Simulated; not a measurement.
Worked example: correlation energy of C$_{4}$H$_{6}$, singlet

Geometry: MP2(full)/6-31G*, from the G2/97 set.

| atom | x (Å) | y (Å) | z (Å) |
| --- | --- | --- | --- |
| C | 0.0000 | 1.1313 | 0.3107 |
| C | 0.0000 | -1.1313 | 0.3107 |
| C | 0.7480 | 0.0000 | -0.3115 |
| C | -0.7480 | 0.0000 | -0.3115 |
| H | 0.0000 | 1.2370 | 1.3979 |
| H | 0.0000 | 2.0774 | -0.2274 |
| H | 0.0000 | -1.2370 | 1.3979 |
| H | 0.0000 | -2.0774 | -0.2274 |
| H | 1.4144 | 0.0000 | -1.1613 |
| H | -1.4144 | 0.0000 | -1.1613 |

Basis cc-pVDZ. Correlated methods freeze the noble-gas cores, which leaves 22 electrons in 82 orbitals. Prefix R: restricted or restricted open-shell reference.

Full CI isn't at hand for all of this; RCCSDT(Q) serves as the reference, and is uncertain by about the last step of the cluster series.

Runs differ by some tens of microhartree through their thresholds, so steps under 0.03 kcal/mol mean nothing.

```csv
level,total energy (hartree)
RHF,-154.883286
RMP2,-155.433721
RCCSD,-155.471766
RCCSD(T),-155.492560
RCCSDT,-155.493001
RCCSDT(Q),-155.494468
```

**Question.** What is the correlation energy at RCCSDT(Q), and what share of it do RMP2 and RCCSDT recover?

**Answer.** E(corr) = -155.494468 − (-154.883286) = -0.611182 hartree = -16.631 eV. RMP2: -0.550435 / -0.611182 = 90.06 %. RCCSDT: -0.609715 / -0.611182 = 99.76 %.

**Question.** By how many kcal/mol does RCCSD(T) miss RCCSDT(Q) (1 hartree = 627.509 kcal/mol), and which steps make up the rest?

**Answer.** -155.492560 − (-155.494468) = 0.001908 hartree = 1.20 kcal/mol. Steps: RCCSDT − RCCSD(T) = -0.28, RCCSDT(Q) − RCCSDT = -0.92 kcal/mol. Differences between like states or geometries often cancel part of this.

Run times: 16 timed runs behind this (inputs of 10 atoms) took 0.88 to 19 s of wall time each (median 2.8 s), on 1 to 2 threads of AMD EPYC 7R13, plus one NVIDIA H100 GPU for 3 of the runs. Of these: CCSD(T)/cc-pVDZ, 2.9 s on one thread; CCSDT(Q)/cc-pVDZ, 13 s on one NVIDIA H100 GPU, with 2 threads. Launch command of the longest: `dft run in.yaml --threads 1 --pin off --events-out ev --progress --plain --max-ram 4096MiB --backend cpu`. Each time covers all that its run computed. The hosts and some GPUs were shared with other jobs. The program was a development build.
